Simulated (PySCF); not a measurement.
Match the calculated data to a structure.

All candidates are C4H7FO.

| technique | computed result |
| --- | --- |
| Dipole | 1.63 D [PBE0/def2-SVPD] |
| Rotational structure | rotational constants A, B, C: 14.029, 1.496, 1.455 GHz [GFN2-xTB] |
| Polarisability | 56.4 au [PBE0/def2-SVPD] |
| Triplet | lowest triplet excitation (Tamm–Dancoff): 4.44 eV [TDA PBE0/def2-SVPD] |
| Couplings | largest of the computed one-bond spin–spin couplings (means over like bonds): 19F–13C -270.6, 13C–1H +175.0 (×2), 13C–1H +165.9, 13C–1H +165.0, 13C–1H +160.6, 13C–1H +147.3 (×2), 13C–13C +79.1, 13C–13C +50.5 Hz [B3LYP/pcJ-1, spin–dipole term left out for some pairs] |
| UV, first state | lowest singlet excitation: 7.14 eV (174 nm, f = 0.113) [TDDFT PBE0/def2-SVPD] |
| NMR, other nuclei | isotropic shieldings of nuclei other than C and H, by class: 242 (1 O), 350 (1 F) ppm [GIAO PBE0/pcSseg-1] |
| 13C NMR | chemical shifts (computed TMS as zero) by class: 144.9 (1 C), 122.2 (1 C), 107.5 (1 C), 76.7 (1 C) ppm [GIAO PBE0/pcSseg-1] |

Electronic properties: PySCF, gas phase, density fitting. Levels stand in brackets. Isolated species at its GFN2-xTB geometry (one conformer only). NMR classes are plain means over equivalent atoms (diastereotopic ones count apart unless rotation or inversion swaps them), as if these changed places fast.

Question: Which candidate is it?
A. `CC(=O)CCF`
B. `CC(C)C(=O)F`
C. `COC/C=C\F`
D. `C=CCOCF`
E. `CCCC(=O)F`

Answer: D. It is `C=CCOCF`. Numbering: `[CH2:1]=[CH:2][CH2:3][O:4][CH2:5][F:6]`. Its formula, C4H7FO, gives 1 degree of unsaturation: 0 rings and 1 π bond in the structure found. 4 carbons fall into 4 classes; from least to most shielded: alkene CH carbon [C2] (144.9 ppm), terminal =CH2 carbon [C1] (122.2 ppm), sp3 C–F carbon [C5] (107.5 ppm), sp3 carbon bound to oxygen [C3] (76.7 ppm). The other shieldings belong to: 242 ppm, ether oxygen [O4]; 350 ppm, alkyl fluorine [F6]. The couplings run between: -270.6 Hz, alkyl fluorine [F6] and sp3 C–F carbon [C5]; +175.0 Hz, sp3 C–F carbon [C5] and its hydrogen (with 1 like pair); +165.9 Hz, terminal =CH2 carbon [C1] and its hydrogen; +165.0 Hz, alkene CH carbon [C2] and its hydrogen; +160.6 Hz, terminal =CH2 carbon [C1] and its hydrogen; +147.3 Hz, sp3 carbon bound to oxygen [C3] and its hydrogen (with 1 like pair); +79.1 Hz, terminal =CH2 carbon [C1] and alkene CH carbon [C2]; +50.5 Hz, alkene CH carbon [C2] and sp3 carbon bound to oxygen [C3]. The optimised geometry has point group C1 and is an asymmetric top.

The others, at the same levels:
- `CC(C)C(=O)F` fails: it has 3 carbon classes against 4; its computed 13C shifts are 176.1 (1 C), 36.2 (1 C), 20.6 (2 C) ppm, rotational constant A is 4.937 GHz (against 14.029 GHz) and smallest rotational constant is 2.222 GHz (against 1.455 GHz).
- `CCCC(=O)F` fails: its computed 13C shifts are 173.0 (1 C), 36.0 (1 C), 20.8 (1 C), 15.1 (1 C) ppm, rotational constant A is 6.965 GHz (against 14.029 GHz) and smallest rotational constant is 1.933 GHz (against 1.455 GHz).
- `COC/C=C\F` fails: its computed 13C shifts are 160.2 (1 C), 118.7 (1 C), 68.0 (1 C), 59.0 (1 C) ppm, rotational constant A is 7.766 GHz (against 14.029 GHz) and smallest rotational constant is 1.755 GHz (against 1.455 GHz).
- `CC(=O)CCF` fails: its computed 13C shifts are 213.4 (1 C), 87.2 (1 C), 48.6 (1 C), 36.1 (1 C) ppm, lowest singlet excitation is 4.43 eV (280 nm, f = 0.000) (against 7.14 eV) and lowest triplet excitation (Tamm–Dancoff) is 3.83 eV (against 4.44 eV).

Each candidate is one conformer, not necessarily the lowest. Dipoles, sizes and rotational constants follow the conformer. The torsions of the flexible species, by atom-mapped SMILES:
- `[CH2:1]=[CH:2][CH2:3][O:4][CH2:5][F:6]`: C1–C2–C3–O4 -137°, C2–C3–O4–C5 178°, C3–O4–C5–F6 68°
- `[CH3:1][CH:2]([CH3:3])[C:4](=[O:5])[F:6]`: C1–C2–C4–O5 12°
- `[CH3:1][CH2:2][CH2:3][C:4](=[O:5])[F:6]`: C1–C2–C3–C4 -71°, C2–C3–C4–O5 -7°
- `[CH3:1][O:2][CH2:3]/[CH:4]=[CH:5]\[F:6]`: C1–O2–C3–C4 70°, O2–C3–C4–C5 -137°
- `[CH3:1][C:2](=[O:3])[CH2:4][CH2:5][F:6]`: C1–C2–C4–C5 -94°, C2–C4–C5–F6 70°

One-bond C–F couplings are unscaled; at this level they come out some 30 % too large in size.

Cost: 10 timed runs behind this (inputs of 13 atoms) needed 9.8 to 41 s of wall time each (median 21 s), on one thread of various Arm Neoverse and Intel Xeon processors (where recorded). Among them: PBE0/pcSseg-1 NMR shielding (5 runs), 9.8 to 36 s each; TDDFT PBE0/def2-SVPD (2 runs), 14 to 22 s each; B3LYP/pcJ-1 indirect spin-spin coupling, 35 s; TDDFT B3LYP/def2-SVPD, 41 s. The times give a sense of scale, and aren't a controlled comparison. Some hosts were shared with other jobs, which can slow a run.
